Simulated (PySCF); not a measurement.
**Calculated properties of `CCPCC`**

C4H11P.
SMILES with atom numbers: `[CH3:1][CH2:2][PH:3][CH2:4][CH3:5]` (hydrogens: H6, H7, H8 on C1; H9, H10 on C2; H11 on P3; H12, H13 on C4; H14, H15, H16 on C5)

Among its groups: phosphine.

PBE0-D3(BJ)/def2-TZVP geometry optimisation, gas phase (PySCF):

| Quantity | Value |
| --- | --- |
| Point group | Cs |
| Rotational constants A, B, C | 13.053, 1.659, 1.557 GHz |

B97-2/pcSseg-2 ground state and GIAO shieldings, non-relativistic (PySCF):

| Quantity | Value |
| --- | --- |
| Dipole moment | 1.41 D |
| HOMO energy | -6.37 eV |
| LUMO energy | 0.44 eV |
| HOMO–LUMO gap | 6.81 eV |
| 13C chemical shifts (computed TMS as zero) by class | 22.4 (C2/C4), 14.4 (C1/C5) ppm |
| 1H chemical shifts (computed TMS as zero) by class | 3.10 (H11), 1.61 (H9/H10/H12/H13), 1.18 (H6/H7/H8/H14/H15/H16) ppm |
| Isotropic shieldings of nuclei other than C and H, by class | 375 (P3) ppm |

Monoisotopic mass (most abundant isotopes): 90.0598 u.

The rotational constants make it an asymmetric top with κ = (2B − A − C)/(A − C) = -0.98, nearer the prolate limit (−1). With B = h/(8π²I), that is 505.379 GHz u Å² over I, the principal moments of inertia are 38.7, 304.6 and 324.6 u Å² (most abundant isotopes). The dipole equals about 4.7 × 10⁻³⁰ C·m (1 D = 3.33564 × 10⁻³⁰ C·m).

Geometry: PBE0-D3(BJ)/def2-TZVP, one conformer, isolated molecule. NMR classes are plain means over equivalent atoms (diastereotopic ones count apart unless rotation or inversion swaps them), as if these changed places fast; in this geometry the members of some classes differ.

For the NMR shielding job (B97-2/pcSseg-2), hardware: Arm Neoverse V1, one thread, no GPU, shared host. Cost: 47 s wall, 1.5 GiB resident at most.

Conformer computed: `[CH3:1][CH2:2][PH:3][CH2:4][CH3:5]`: C1–C2–P3–C4 169°, C2–P3–C4–C5 -169°.
